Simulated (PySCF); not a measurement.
**BH2F (SMILES [H]B([H])F) at QCISD(T)/STO-6G**

Aim: the energy change on altering one bond length of BH2F at QCISD(T)/STO-6G, from 2 runs. The job is set up through a Python script.

The calculation is run with PySCF 2.14.0.

9 further runs of the same task are left out: 9 set aside as unsound or not needed.

### 1 Starting point

The species is BH2F (4 atoms), meant as a singlet with charge 0. As SMILES, `[H]B([H])F`. The coordinates come from a GFN2-xTB relaxation.

Bond lengths: B1–F4 1.306 Å, B1–H2 1.171 Å, B1–H3 1.171 Å. Angles: H2–B1–F4 117.3°, H3–B1–F4 117.3°, H2–B1–H3 125.4°.

### 2 The energy at QCISD(T)/STO-6G

The input, start.xyz:

```xyz
4
BFH2
B      0.029990     0.049200     0.000600
H      1.198420    -0.033970     0.015630
H     -0.578270     1.050180    -0.019450
F     -0.650140    -1.065400     0.003230
```

The input, calc.py:

```python
from pyscf import gto, scf, cc

molecule = gto.M(
    atom='start.xyz',
    max_memory=1860,
    basis='sto-6g',
    spin=0,
    verbose=4,
)

mf = scf.RHF(molecule)
mf.conv_tol = 1e-10
mf.kernel()
if not mf.converged:
    mf = mf.newton().run(mf.mo_coeff, mf.mo_occ)

mycc = cc.QCISD(mf, frozen=2)
mycc.kernel()
e_t = mycc.qcisd_t()
energy = mycc.e_tot + e_t
print('Final energy', energy)
```

Started as:

```console
$ OMP_NUM_THREADS=1 python calc.py
```

What it wrote:

```text
PySCF version 2.14.0

[INPUT] num. atoms = 4
[INPUT] num. electrons = 16
[INPUT] charge = 0
[INPUT] spin (= nelec alpha-beta = 2S) = 0
[INPUT] symmetry False subgroup None
[INPUT] Mole.unit = angstrom
[INPUT] Symbol           X                Y                Z      unit          X                Y                Z       unit  Magmom
[INPUT]  1 B      0.029990000000   0.049200000000   0.000600000000 AA    0.056672886476   0.092974525329   0.001133835675 Bohr   0.0
[INPUT]  2 H      1.198420000000  -0.033970000000   0.015630000000 AA    2.264685582201  -0.064193996451   0.029536419327 Bohr   0.0
[INPUT]  3 H     -0.578270000000   1.050180000000  -0.019450000000 AA   -1.092771926052   1.984552581496  -0.036755173123 Bohr   0.0
[INPUT]  4 F     -0.650140000000  -1.065400000000   0.003230000000 AA   -1.228586542625  -2.013314213112   0.006103815382 Bohr   0.0

nuclear repulsion = 27.5083481838548
number of shells = 8
number of NR pGTOs = 72
number of NR cGTOs = 12
basis = sto-6g
ecp = {}

******** <class 'pyscf.scf.hf.RHF'> ********
method = RHF
initial guess = minao
damping factor = 0
level_shift factor = 0
DIIS = <class 'pyscf.scf.diis.CDIIS'>
diis_start_cycle = 1
diis_space = 8
diis_damp = 0
SCF conv_tol = 1e-10
SCF conv_tol_grad = None
SCF max_cycles = 50
direct_scf = True
direct_scf_tol = 1e-13
Set gradient conv threshold to 1e-05
Initial guess from minao.
init E= -124.716518227634
  HOMO = -0.322934796809001  LUMO = 0.16498088702896  gap/eV = 13.27686
cycle= 1 E= -124.725631128436  delta_E= -0.00911  |g|= 0.371  |ddm|= 2.02
  HOMO = -0.356026892671413  LUMO = 0.235600677361276  gap/eV = 16.09901
cycle= 2 E= -124.781437540836  delta_E= -0.0558  |g|= 0.107  |ddm|= 0.64
  HOMO = -0.411653761039553  LUMO = 0.267436053459929  gap/eV = 18.47898
cycle= 3 E= -124.785066449973  delta_E= -0.00363  |g|= 0.0194  |ddm|= 0.143
  HOMO = -0.412662662497482  LUMO = 0.269932116067512  gap/eV = 18.57435
cycle= 4 E= -124.785264044036  delta_E= -0.000198  |g|= 0.00127  |ddm|= 0.0428
  HOMO = -0.412765770205693  LUMO = 0.269388233187571  gap/eV = 18.56236
cycle= 5 E= -124.785265013224  delta_E= -9.69e-07  |g|= 0.000422  |ddm|= 0.00263
  HOMO = -0.412795324771032  LUMO = 0.269460377832983  gap/eV = 18.56512
cycle= 6 E= -124.785265126273  delta_E= -1.13e-07  |g|= 8.53e-05  |ddm|= 0.000963
  HOMO = -0.412775835569481  LUMO = 0.269449442892119  gap/eV = 18.56430
cycle= 7 E= -124.785265133886  delta_E= -7.61e-09  |g|= 1.09e-05  |ddm|= 0.00027
  HOMO = -0.412774008221138  LUMO = 0.269444942187357  gap/eV = 18.56412
cycle= 8 E= -124.785265133993  delta_E= -1.06e-10  |g|= 9.28e-07  |ddm|= 3.24e-05
  HOMO = -0.412773688427941  LUMO = 0.269445029351256  gap/eV = 18.56412
cycle= 9 E= -124.785265133993  delta_E= -5.68e-13  |g|= 6.43e-08  |ddm|= 2.18e-06
  HOMO = -0.412773683092642  LUMO = 0.269444992809689  gap/eV = 18.56412
Extra cycle  E= -124.785265133993  delta_E= -2.84e-14  |g|= 2.99e-08  |ddm|= 1.13e-07
converged SCF energy = -124.785265133993

******** <class 'pyscf.cc.qcisd.QCISD'> ********
QCISD nocc = 6, nmo = 10
frozen orbitals 2
max_cycle = 50
direct = 0
conv_tol = 1e-07
conv_tol_normt = 1e-05
diis_space = 6
diis_start_cycle = 0
diis_start_energy_diff = 1e+09
Init t2, MP2 energy = -124.846401585608  E_corr(MP2) -0.0611364516151663
Init E_corr(QCISD) = -0.0611364516151667
cycle = 1  E_corr(QCISD) = -0.0694304013279906  dE = -0.00829394971  norm(t1,t2) = 0.0534401
cycle = 2  E_corr(QCISD) = -0.0760910856547136  dE = -0.00666068433  norm(t1,t2) = 0.0198475
cycle = 3  E_corr(QCISD) = -0.0776940970431769  dE = -0.00160301139  norm(t1,t2) = 0.0112413
cycle = 4  E_corr(QCISD) = -0.0795299811542739  dE = -0.00183588411  norm(t1,t2) = 0.00512605
cycle = 5  E_corr(QCISD) = -0.079363002346164  dE = 0.000166978808  norm(t1,t2) = 0.00123676
cycle = 6  E_corr(QCISD) = -0.0793771364803354  dE = -1.41341342e-05  norm(t1,t2) = 0.00015136
cycle = 7  E_corr(QCISD) = -0.0793767898851845  dE = 3.46595151e-07  norm(t1,t2) = 4.55518e-05
cycle = 8  E_corr(QCISD) = -0.0793763447943634  dE = 4.45090821e-07  norm(t1,t2) = 9.23848e-06
cycle = 9  E_corr(QCISD) = -0.0793761683953101  dE = 1.76399053e-07  norm(t1,t2) = 2.79711e-06
cycle = 10  E_corr(QCISD) = -0.0793761938278711  dE = -2.54325611e-08  norm(t1,t2) = 4.72873e-07
QCISD converged
E(QCISD) = -124.8646413278211  E_corr = -0.07937619382787112
QCISD(T) correction = -0.00304198850013385
Final energy -124.86768331632126
```

Wall time 0.6 s (1 thread of Intel Xeon Platinum 8488C (Sapphire Rapids), shared host); peak memory 0.1 GiB.

### 3 The distorted shape at the same level

The input, job.py:

```python
from pyscf import gto, scf, cc

mol = gto.M(
    atom='''
B    0.151660  -0.151026   0.004611
H    1.320090  -0.234196   0.019641
H   -0.578270   1.050180  -0.019450
F   -0.528470  -1.265626   0.007241
''',
    verbose=4,
    charge=0,
    max_memory=1860,
    basis='sto-6g',
)

myscf = scf.RHF(mol)
myscf.conv_tol = 1e-10
myscf.kernel()
if not myscf.converged:
    myscf = myscf.newton().run(myscf.mo_coeff, myscf.mo_occ)

mycc = cc.QCISD(myscf, frozen=2)
mycc.kernel()
e_t = mycc.qcisd_t()
etot = mycc.e_tot + e_t
print('Final energy', etot)
```

Started as:

```console
$ OMP_NUM_THREADS=1 python job.py
```

What it wrote:

```text
PySCF version 2.14.0

[INPUT] num. atoms = 4
[INPUT] num. electrons = 16
[INPUT] charge = 0
[INPUT] spin (= nelec alpha-beta = 2S) = 0
[INPUT] symmetry False subgroup None
[INPUT] Mole.unit = angstrom
[INPUT] Symbol           X                Y                Z      unit          X                Y                Z       unit  Magmom
[INPUT]  1 B      0.151660000000  -0.151026000000   0.004611000000 AA    0.286595864052  -0.285397777689   0.008713527160 Bohr   0.0
[INPUT]  2 H      1.320090000000  -0.234196000000   0.019641000000 AA    2.494608559777  -0.442566299469   0.037116110813 Bohr   0.0
[INPUT]  3 H     -0.578270000000   1.050180000000  -0.019450000000 AA   -1.092771926052   1.984552581496  -0.036755173123 Bohr   0.0
[INPUT]  4 F     -0.528470000000  -1.265626000000   0.007241000000 AA   -0.998663565049  -2.391686516129   0.013683506868 Bohr   0.0

nuclear repulsion = 26.9146750770515
number of shells = 8
number of NR pGTOs = 72
number of NR cGTOs = 12
basis = sto-6g
ecp = {}

******** <class 'pyscf.scf.hf.RHF'> ********
method = RHF
initial guess = minao
damping factor = 0
level_shift factor = 0
DIIS = <class 'pyscf.scf.diis.CDIIS'>
diis_start_cycle = 1
diis_space = 8
diis_damp = 0
SCF conv_tol = 1e-10
SCF conv_tol_grad = None
SCF max_cycles = 50
direct_scf = True
direct_scf_tol = 1e-13
Set gradient conv threshold to 1e-05
Initial guess from minao.
init E= -124.591760717377
  HOMO = -0.294277154166726  LUMO = 0.173618135641418  gap/eV = 12.73208
cycle= 1 E= -124.695254260323  delta_E= -0.103  |g|= 0.375  |ddm|= 2.02
  HOMO = -0.350134493754381  LUMO = 0.231802277639698  gap/eV = 15.83531
cycle= 2 E= -124.752585404864  delta_E= -0.0573  |g|= 0.112  |ddm|= 0.648
  HOMO = -0.384474299295976  LUMO = 0.268717150207122  gap/eV = 17.77424
cycle= 3 E= -124.756763745764  delta_E= -0.00418  |g|= 0.0212  |ddm|= 0.149
  HOMO = -0.38675079658965  LUMO = 0.271447585550335  gap/eV = 17.91049
cycle= 4 E= -124.757020395675  delta_E= -0.000257  |g|= 0.0015  |ddm|= 0.0482
  HOMO = -0.3868794358379  LUMO = 0.270608322499806  gap/eV = 17.89115
cycle= 5 E= -124.757021738891  delta_E= -1.34e-06  |g|= 0.00041  |ddm|= 0.00324
  HOMO = -0.386928843446669  LUMO = 0.270729718050635  gap/eV = 17.89580
cycle= 6 E= -124.757021834171  delta_E= -9.53e-08  |g|= 8.41e-05  |ddm|= 0.000886
  HOMO = -0.386918115305971  LUMO = 0.270716210776843  gap/eV = 17.89514
cycle= 7 E= -124.757021841221  delta_E= -7.05e-09  |g|= 1.58e-05  |ddm|= 0.000251
  HOMO = -0.386916585058419  LUMO = 0.270711748279376  gap/eV = 17.89498
cycle= 8 E= -124.757021841442  delta_E= -2.21e-10  |g|= 1.65e-06  |ddm|= 4.59e-05
  HOMO = -0.386916119461512  LUMO = 0.270711864256134  gap/eV = 17.89497
cycle= 9 E= -124.757021841444  delta_E= -2.05e-12  |g|= 1.69e-07  |ddm|= 4.52e-06
  HOMO = -0.386916131359225  LUMO = 0.27071179307147  gap/eV = 17.89497
Extra cycle  E= -124.757021841444  delta_E= -2.84e-14  |g|= 6.97e-08  |ddm|= 3.07e-07
converged SCF energy = -124.757021841444

******** <class 'pyscf.cc.qcisd.QCISD'> ********
QCISD nocc = 6, nmo = 10
frozen orbitals 2
max_cycle = 50
direct = 0
conv_tol = 1e-07
conv_tol_normt = 1e-05
diis_space = 6
diis_start_cycle = 0
diis_start_energy_diff = 1e+09
Init t2, MP2 energy = -124.823230145304  E_corr(MP2) -0.0662083038601155
Init E_corr(QCISD) = -0.0662083038601175
cycle = 1  E_corr(QCISD) = -0.0762253139045921  dE = -0.01001701  norm(t1,t2) = 0.0579507
cycle = 2  E_corr(QCISD) = -0.0838987663690782  dE = -0.00767345246  norm(t1,t2) = 0.0218229
cycle = 3  E_corr(QCISD) = -0.0858156933885823  dE = -0.00191692702  norm(t1,t2) = 0.0118344
cycle = 4  E_corr(QCISD) = -0.0878573419965401  dE = -0.00204164861  norm(t1,t2) = 0.00530583
cycle = 5  E_corr(QCISD) = -0.0877253261352088  dE = 0.000132015861  norm(t1,t2) = 0.00147986
cycle = 6  E_corr(QCISD) = -0.0877402395581844  dE = -1.4913423e-05  norm(t1,t2) = 0.000220595
cycle = 7  E_corr(QCISD) = -0.0877459476501461  dE = -5.70809196e-06  norm(t1,t2) = 6.75735e-05
cycle = 8  E_corr(QCISD) = -0.0877450728778381  dE = 8.74772308e-07  norm(t1,t2) = 1.24233e-05
cycle = 9  E_corr(QCISD) = -0.0877449336430086  dE = 1.39234829e-07  norm(t1,t2) = 4.25883e-06
cycle = 10  E_corr(QCISD) = -0.0877448842155372  dE = 4.94274715e-08  norm(t1,t2) = 8.76101e-07
QCISD converged
E(QCISD) = -124.8447667256594  E_corr = -0.08774488421553715
QCISD(T) correction = -0.003291153611559
Final energy -124.84805787927097
```

Run time: 0.64 s. Hardware: 1 thread of Intel Xeon Platinum 8488C (Sapphire Rapids), shared host; peak memory 0.1 GiB.

### 4 What came out

Level: QCISD(T)/STO-6G, 2 core orbitals frozen.

| quantity | value |
| --- | --- |
| first shape: total energy | -124.86768 Eh |
| first shape: dipole moment (Hartree–Fock density) | 0.25 D |
| first shape: HOMO energy (Hartree–Fock orbitals) | -11.23 eV |
| first shape: LUMO energy (Hartree–Fock orbitals) | 7.33 eV |
| first shape: HOMO–LUMO gap (Hartree–Fock orbitals) | 18.56 eV |
| first shape: correlation energy (2 core orbitals frozen) | -82.4 mEh |
| first shape: (T) correction | -3.04 mEh |
| first shape: T1 diagnostic | 0.022 |
| distorted shape: total energy | -124.84806 Eh |
| distorted shape: dipole moment (Hartree–Fock density) | 0.23 D |
| distorted shape: HOMO energy (Hartree–Fock orbitals) | -10.53 eV |
| distorted shape: LUMO energy (Hartree–Fock orbitals) | 7.37 eV |
| distorted shape: HOMO–LUMO gap (Hartree–Fock orbitals) | 17.89 eV |
| distorted shape: correlation energy (2 core orbitals frozen) | -91.0 mEh |
| distorted shape: (T) correction | -3.29 mEh |
| distorted shape: T1 diagnostic | 0.022 |
| energy change with the B1–H3 bond stretched from 1.171 to 1.406 Å | 0.534 eV |

What this shows: With the B1–H3 bond stretched from 1.171 to 1.406 Å the energy rises by 0.53 eV (12.3 kcal/mol). The first shape isn't relaxed at this level, so the change isn't measured from a minimum. The minimal basis adds a large error of its own. The T1 diagnostic (first shape) of 0.022 is above the customary mark for such species, so a single reference may not serve. Mulliken charges (first shape) of the mean-field density run from -0.19 on F4 to +0.35 on B1. The triples (first shape) make up 3.7 % of the correlation energy. The T1 diagnostic (distorted shape) of 0.022 is above the customary mark for such species, so a single reference may not serve. The triples (distorted shape) make up 3.6 % of the correlation energy.
